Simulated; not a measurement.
C4H6O2 can be A, `CC(=O)CC=O`, or B, `C=C(O)CC=O`.

Isolated molecules relaxed with PBE0-D4/def2-TZVP; ΔE leaves out vibrations. CBS: MP2 limit from def2 TZ/QZ plus the TZ coupled-cluster correction, frozen cores. Functionals use def2-TZVPP. B3LYP here is the variant with VWN-RPA as its local correlation; programs differ in this. One conformer a species, not always the lowest.

A:

Z-matrix (Å, degrees):
```
C
C 1 1.499
H 1 1.094 2 109.7
H 1 1.088 2 110.4 3 -121.7
H 1 1.094 2 109.8 3 116.9
O 2 1.205 1 123.2 3 122.4
C 2 1.521 1 116.6 3 -55.8
C 7 1.510 2 109.4 1 114.8
H 7 1.089 2 113.6 1 -7.9
H 7 1.096 2 106.8 1 -129.5
O 8 1.198 7 123.8 2 -127.5
H 8 1.108 7 114.4 2 51.8
```

B:

```xyz
12

C     1.424    0.920   -0.423
C     0.520    0.291    0.323
O     0.803   -0.417    1.447
C    -0.940    0.241    0.020
C    -1.372   -1.129   -0.449
O    -2.157   -1.309   -1.336
H     1.121    1.453   -1.313
H     2.477    0.922   -0.166
H     1.755   -0.421    1.590
H    -1.496    0.451    0.943
H    -1.222    0.977   -0.731
H    -0.912   -1.980    0.095
```

**Question.** Which isomer does CCSD(T)/CBS put lower? Give the gap. (Estimate.)

**Answer.** Computed: A, by 10.2 kcal/mol.

**Question.** Give E(B) − E(A) in kcal/mol with B3LYP-D4, PBE-D4, r2SCAN-D4, B2PLYP, HF/def2-TZVPP, CCSD(T)/def2-TZVPP, ωB97M-V. (An estimate is asked.)

**Answer.** The program gave: B3LYP-D4 11.2, PBE-D4 11.5, r2SCAN-D4 11.7, B2PLYP 11.5, HF/def2-TZVPP 12.9, CCSD(T)/def2-TZVPP 10.9, ωB97M-V 10.9. None reverses the order clearly.

Largest T1 diagnostic: 0.015.

In def2-TZVPP, CCSD(T) changes the Hartree–Fock value by −2.0 kcal/mol (the triples alone add −0.1 kcal/mol) and MP2 changes it by −2.0 kcal/mol.

Wall-clock times of runs on species here (12 atoms): PBE-D4/def2-TZVPP single point (2 runs), 1.7 to 2.4 s each; B3LYP-D4/def2-TZVPP single point (2 runs), 2.6 to 4.3 s each; r2SCAN-D4/def2-TZVPP single point (2 runs), 2.6 to 4.5 s each; wB97M-V/def2-TZVPP single point (2 runs), 5.5 to 11 s each; PBE0-D4/def2-TZVP relaxation (2 runs), 37 to 40 s each; CCSD(T)/def2-TZVPP single point (2 runs), 67 s to 4.1 min each. They ran on 4 threads of Arm Neoverse V2 or Intel Xeon 6975P-C. The hosts were shared, so the times are rough. The program was a development build.
